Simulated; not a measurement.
## Two structures, one formula

The two ends of one reaction step of C2H5N2, doublet (PBE0-D4/def2-TZVP).

A:

```
9
angstrom
H 1.1180 0.2753 -0.3302
C 0.6001 0.0606 -1.2673
C -0.7726 -0.2873 -0.9651
N -1.8566 -0.5597 -0.6957
N 0.0635 0.1842 2.0703
H 1.0949 -0.7682 -1.7754
H 0.6319 0.9410 -1.9108
H -0.8818 -0.0943 1.7821
H 0.0025 0.2482 3.0919
```

B:

H1  (0.228, -0.618, 3.347)
C2  (0.237, -0.016, -2.815)
C3  (0.359, 0.212, -1.464)
N4  (0.462, 0.405, -0.321)
N5  (-0.565, -0.292, 2.809)
H6  (0.284, -1.026, -3.198)
H7  (0.091, 0.813, -3.493)
H8  (-0.215, -0.043, 1.890)
H9  (-0.881, 0.565, 3.246)
(Å)

Program: an electronic-structure code. Basis: def2-TZVPP. Cores are frozen in the correlated methods; orbitals are unrestricted. B3LYP uses VWN-RPA correlation.

Q: Which structure is lower at CCSD(T), and by how much? (Judge from chemistry; the value comes from the calculation.)

A: Computed: B, by 8.25 kcal/mol (electronic energy, against the other). By their contacts, A is a complex of C₂H₃N (CC#N) + NH₂ and B is a complex of C₂H₂N ([CH2][C][N]) + NH₃.

All methods give the same order:

```json
{"method": "SPW92", "E(B) − E(A) (kcal/mol)": "-16.58"}
{"method": "PBE-D4", "E(B) − E(A) (kcal/mol)": "-12.91"}
{"method": "BLYP-D4", "E(B) − E(A) (kcal/mol)": "-12.38"}
{"method": "r2SCAN-D4", "E(B) − E(A) (kcal/mol)": "-11.62"}
{"method": "B97M-V", "E(B) − E(A) (kcal/mol)": "-11.07"}
{"method": "PBE0-D4", "E(B) − E(A) (kcal/mol)": "-10.64"}
{"method": "B3LYP-D4", "E(B) − E(A) (kcal/mol)": "-10.87"}
{"method": "r2SCAN0-D4", "E(B) − E(A) (kcal/mol)": "-10.17"}
{"method": "BHLYP-D4", "E(B) − E(A) (kcal/mol)": "-8.29"}
{"method": "CAM-B3LYP-D4", "E(B) − E(A) (kcal/mol)": "-10.18"}
{"method": "wB97X-V", "E(B) − E(A) (kcal/mol)": "-8.76"}
{"method": "wB97M-V", "E(B) − E(A) (kcal/mol)": "-9.38"}
{"method": "B2PLYP", "E(B) − E(A) (kcal/mol)": "-9.76"}
{"method": "PBE-QIDH", "E(B) − E(A) (kcal/mol)": "-8.35"}
{"method": "RPA on PBE", "E(B) − E(A) (kcal/mol)": "-6.63"}
{"method": "HF", "E(B) − E(A) (kcal/mol)": "-5.51"}
{"method": "MP2", "E(B) − E(A) (kcal/mol)": "-1.08"}
{"method": "CCSD", "E(B) − E(A) (kcal/mol)": "-7.90"}
{"method": "CCSD(T)", "E(B) − E(A) (kcal/mol)": "-8.25"}
```

T1 diagnostic: at most 0.029. ⟨S²⟩ of the unrestricted Hartree–Fock references: 0.76 to 0.93 (a pure state has 0.75). The unrestricted reference is spin-contaminated, which hurts MP2 most.

Labels in which every atom is bracketed show which atoms are joined, not bond orders.

For scale, one of the runs: CCSD(T)/def2-TZVPP, 194 basis functions, launched by `dft run in.yaml --threads 4 --pin off --events-out ev --progress --plain --max-ram 9574MiB`. The run took 2.2 min on 4 CPU threads of an Arm Neoverse V1 (shared host), with 6.1 GiB of host memory at its peak.
